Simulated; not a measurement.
Born–Oppenheimer molecular dynamics of CH6AlN (9 atoms, charge 0, multiplicity 1). It starts at the highest image of a converged band. Of that band: Neighbouring images differ by up to 1.8 eV, so the band resolves the path poorly. A vibrational analysis at the climbing image gives one clearly imaginary mode, 1299i cm⁻¹: a first-order saddle point.

The calculation used an electronic-structure code, UKS PBE-D4/def2-SVP.

```yaml
ensemble: NVE (velocity Verlet)
time_step: 0.5 fs
steps_asked: 200
starting_velocities_drawn_for: 300 K
seed: 7329
```

Frames 1 fs apart, positions in Å.

Velocities at 40.0 fs (Å/ps):

```
Al 6.65 -11.04 -3.72
N -4.92 12.11 21.52
C -4.16 11.93 -13.58
H -34.98 -57.98 -60.61
H 44.11 24.97 -0.62
H -11.70 24.00 -0.51
H 4.53 20.29 13.50
H -11.21 -19.68 -5.85
H -50.79 -6.55 16.43
```

```xyz
9
Properties=species:S:1:pos:R:3 time_fs=40.0 energy_less_start_eV=-1.470 T=1924
Al -0.744 0.550 -0.078
N 0.204 0.367 1.424
C 0.137 -0.591 -1.685
H 0.477 -1.524 -1.450
H -1.801 1.544 -0.619
H 0.665 1.118 1.933
H -0.372 0.067 2.203
H -0.336 -0.332 -2.638
H 1.031 0.101 -1.700
9
Properties=species:S:1:pos:R:3 time_fs=41.0 energy_less_start_eV=-1.664 T=2134
Al -0.737 0.539 -0.082
N 0.200 0.379 1.445
C 0.132 -0.577 -1.698
H 0.445 -1.595 -1.510
H -1.760 1.573 -0.619
H 0.656 1.145 1.931
H -0.371 0.083 2.220
H -0.350 -0.355 -2.646
H 0.982 0.093 -1.683
9
Properties=species:S:1:pos:R:3 time_fs=42.0 energy_less_start_eV=-1.649 T=2121
Al -0.730 0.527 -0.087
N 0.195 0.391 1.467
C 0.126 -0.562 -1.710
H 0.416 -1.673 -1.570
H -1.726 1.607 -0.617
H 0.653 1.180 1.926
H -0.377 0.090 2.243
H -0.368 -0.381 -2.660
H 0.945 0.090 -1.667
9
Properties=species:S:1:pos:R:3 time_fs=43.0 energy_less_start_eV=-1.544 T=2008
Al -0.722 0.515 -0.093
N 0.190 0.404 1.489
C 0.118 -0.549 -1.719
H 0.385 -1.738 -1.631
H -1.696 1.646 -0.614
H 0.653 1.219 1.918
H -0.390 0.089 2.273
H -0.391 -0.408 -2.679
H 0.931 0.097 -1.651
9
Properties=species:S:1:pos:R:3 time_fs=44.0 energy_less_start_eV=-1.475 T=1931
Al -0.714 0.502 -0.099
N 0.185 0.416 1.511
C 0.108 -0.538 -1.728
H 0.351 -1.775 -1.692
H -1.670 1.689 -0.609
H 0.653 1.260 1.905
H -0.403 0.085 2.304
H -0.416 -0.433 -2.700
H 0.944 0.115 -1.639
9
Properties=species:S:1:pos:R:3 time_fs=45.0 energy_less_start_eV=-1.432 T=1883
Al -0.705 0.489 -0.105
N 0.179 0.429 1.534
C 0.097 -0.530 -1.735
H 0.316 -1.782 -1.750
H -1.645 1.732 -0.601
H 0.651 1.298 1.889
H -0.414 0.079 2.333
H -0.442 -0.453 -2.720
H 0.975 0.138 -1.630
9
Properties=species:S:1:pos:R:3 time_fs=46.0 energy_less_start_eV=-1.403 T=1851
Al -0.696 0.476 -0.112
N 0.173 0.442 1.556
C 0.085 -0.524 -1.742
H 0.282 -1.756 -1.802
H -1.619 1.773 -0.591
H 0.643 1.329 1.870
H -0.418 0.076 2.355
H -0.465 -0.467 -2.735
H 1.013 0.158 -1.627
9
Properties=species:S:1:pos:R:3 time_fs=47.0 energy_less_start_eV=-1.406 T=1855
Al -0.687 0.463 -0.119
N 0.167 0.455 1.579
C 0.072 -0.520 -1.749
H 0.250 -1.702 -1.846
H -1.592 1.810 -0.578
H 0.630 1.353 1.849
H -0.414 0.077 2.370
H -0.484 -0.473 -2.742
H 1.046 0.167 -1.633
9
Properties=species:S:1:pos:R:3 time_fs=48.0 energy_less_start_eV=-1.410 T=1857
Al -0.678 0.450 -0.126
N 0.160 0.468 1.601
C 0.059 -0.517 -1.755
H 0.222 -1.627 -1.880
H -1.562 1.841 -0.561
H 0.610 1.372 1.828
H -0.403 0.084 2.380
H -0.499 -0.467 -2.743
H 1.069 0.161 -1.647
9
Properties=species:S:1:pos:R:3 time_fs=49.0 energy_less_start_eV=-1.326 T=1764
Al -0.668 0.438 -0.133
N 0.152 0.480 1.622
C 0.046 -0.514 -1.761
H 0.202 -1.549 -1.904
H -1.529 1.864 -0.542
H 0.586 1.387 1.810
H -0.387 0.094 2.390
H -0.510 -0.448 -2.737
H 1.075 0.140 -1.671
9
Properties=species:S:1:pos:R:3 time_fs=50.0 energy_less_start_eV=-1.201 T=1631
Al -0.659 0.426 -0.140
N 0.144 0.492 1.641
C 0.034 -0.510 -1.767
H 0.194 -1.491 -1.920
H -1.492 1.879 -0.521
H 0.559 1.403 1.796
H -0.371 0.105 2.405
H -0.520 -0.416 -2.728
H 1.064 0.104 -1.703
9
Properties=species:S:1:pos:R:3 time_fs=51.0 energy_less_start_eV=-1.282 T=1720
Al -0.649 0.414 -0.146
N 0.136 0.504 1.658
C 0.022 -0.501 -1.772
H 0.199 -1.475 -1.930
H -1.452 1.885 -0.499
H 0.531 1.424 1.788
H -0.357 0.115 2.430
H -0.531 -0.371 -2.718
H 1.037 0.058 -1.742
```

Of the whole run (100 fs, mean temperature of the second half 1531 K): The conserved energy stayed within 0.54 meV per atom of its start (net change 0.17 meV per atom), so the integration is sound. The system heated up, since it started high on the potential surface and ran downhill. A run of 0.1 ps of so small a system gives no equilibrium averages. The orbitals stay closed-shell, which can raise the energy where a bond breaks towards radicals; this wasn't checked here.

The run took 8.3 min on 2 threads of Arm Neoverse N1, with other jobs on the host, peak memory 0.17 GiB.
